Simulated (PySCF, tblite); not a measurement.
## bromide and 4 × water

A gas-phase complex of bromide and 4 × water; charge -1, singlet. The structure comes from a short search (6 tight-binding starts) and was relaxed by PBE0-D3(BJ)/def2-SVPD; another way of binding may lie lower. No frequency run checks that it is a minimum.

```csv
part,name,SMILES,atoms,charge,multiplicity
1,bromide,[Br-],1,-1,1
2,water,O,2–4,0,1
3,water,O,5–7,0,1
4,water,O,8–10,0,1
5,water,O,11–13,0,1
```

Coordinates in Å:
```
Br1     0.168    2.351    1.208
O2     -2.834    0.963    1.552
H3     -1.879    1.024    1.348
H4     -2.949    1.778    2.083
O5     -4.093    1.808   -0.667
H6     -4.957    2.059   -0.333
H7     -3.637    1.403    0.117
O8     -2.407    4.085   -0.117
H9     -2.947    3.355   -0.467
H10    -1.538    3.673    0.058
O11    -2.632    3.539    2.638
H12    -1.684    3.312    2.619
H13    -2.740    3.916    1.741
```

```json
{"contact": "H7···O2", "kind (by geometry)": "hydrogen bond", "distance (Å)": "1.702", "angle (°)": "171"}
{"contact": "H4···O11", "kind (by geometry)": "hydrogen bond", "distance (Å)": "1.873", "angle (°)": "157"}
{"contact": "H13···O8", "kind (by geometry)": "hydrogen bond", "distance (Å)": "1.895", "angle (°)": "156"}
{"contact": "H9···O5", "kind (by geometry)": "hydrogen bond", "distance (Å)": "1.935", "angle (°)": "165"}
{"contact": "H3···Br1", "kind (by geometry)": "hydrogen bond", "distance (Å)": "2.444", "angle (°)": "150"}
{"contact": "H10···Br1", "kind (by geometry)": "hydrogen bond", "distance (Å)": "2.445", "angle (°)": "159"}
{"contact": "H12···Br1", "kind (by geometry)": "hydrogen bond", "distance (Å)": "2.519", "angle (°)": "145"}
```

Interaction energies are complex less parts, with the parts frozen as they stand in it; counterpoise-corrected, in kcal/mol (PySCF).

**Question.** How strongly do the parts interact, level by level?

**Answer.** 
```
                 level  interaction  superposition error removed
wB97M-D3(BJ)/def2-SVPD       -55.63                        -2.75
 PBE0-D3(BJ)/def2-SVPD       -58.48                        -2.96
```

**Question.** What holds them together? Decompose the wB97M-D3(BJ)/def2-SVPD energy: frozen parts, their antisymmetrised product, then relaxation.

**Answer.** electrostatic -89.8, Pauli repulsion +75.6, orbital relaxation -38.1, dispersion correction -6.1 kcal/mol, which sum to the value before the counterpoise correction; the Pauli term holds the exchange-correlation of the frozen density too. Of the attraction, 67 % is electrostatic, 28 % is orbital relaxation, 5 % is dispersion correction.

The parts were also relaxed and run alone, at the levels used for the complex: shieldings by PBE0/aug-pcSseg-1; core levels by delta-SCF with SCAN, aug-pcX-2 on the ionised atom and aug-pcseg-1 elsewhere, spin-free X2C.

**Question.** What does binding change?

**Answer.** 
| property | alone | in the complex | change |
| --- | --- | --- | --- |
| O5–H7 bond (Å) | 0.961 | 0.993 | +0.032 |
| shielding of H7 (ppm) | 30.80 | 22.90 | -7.91 |
| shielding of O2 (ppm) | 324.4 | 265.6 | -58.9 |
| shielding of H4 (ppm) | 30.80 | 25.63 | -5.17 |
| shielding of O11 (ppm) | 324.4 | 273.0 | -51.5 |
| O2 1s core level (eV) | 539.78 | 534.60 | -5.19 |
| O5 1s core level (eV) | 539.78 | 535.34 | -4.44 |
| O11 1s core level (eV) | 539.78 | 534.50 | -5.28 |

Density functionals tend to overstate the lengthening and the red shift of so strongly bound an X–H bond.

Shieldings and excitations lack spin-orbit coupling, which matters at and next to atoms heavier than Zn.

The 4 runs behind this took 3.9 min in all, one thread each of Arm Neoverse V1 on a shared host, launched as `OMP_NUM_THREADS=1 python cluster_run.py task.json out`.
